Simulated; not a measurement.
Exact exchange and the HOMO–LUMO gap of C4H8O (ethyl vinyl ether)

The species is C4H8O (13 atoms), meant as a singlet with charge 0. SMILES: `C=COCC`. The shape is that of a PBE0-D4/def2-TZVP optimisation. This is one conformer, not always the lowest.

The HOMO–LUMO gap y, in eV, basis cc-pVDZ; a is the functional's share of exact exchange. Programs: an electronic-structure code.

| functional | program | a | y (eV) |
| --- | --- | --- | --- |
| r2SCAN | unnamed code | 0 | 5.95 |
| PBE | unnamed code | 0 | 5.49 |
| B3LYP | unnamed code | 0.2 | 7.31 |
| PBE0 | unnamed code | 0.25 | 7.79 |
| r2SCAN0 | unnamed code | 0.25 | ? |
| BHLYP | unnamed code | 0.5 | 10.08 |

Task: Fit y = c + s·a to the known rows and predict r2SCAN0.

Result: 
1. Means of the 5 rows: a = 0.1900, y = 7.324.
2. Σ(Δa)² = 0.172, Σ(Δa·Δy) = 1.4917, so the slope is 1.4917/0.172 = 8.6727.
3. Intercept: 7.324 − (8.6727) × 0.1900 = 5.676. The largest residual of the fit is 0.27.
4. r2SCAN0: 5.676 + (8.6727) × 0.25 = 7.84 eV.

The run gave 8.09 eV, so the prediction is off by -0.25 eV, within the scatter of the fit. Exact exchange lowers occupied levels and raises empty ones. The rows mix families of semi-local functionals, which the line can't see.

Run times: 6 timed runs behind this (inputs of 13 atoms) took 18 to 33 s of wall time each (median 22 s), on one thread of Arm Neoverse N1. Launch command of the longest: `dft run in.yaml --threads 1 --pin off --max-ram 3480MiB --events-out events.jsonl --progress --plain --runs-dir runs`. The hosts were shared with other jobs. The program was a development build.
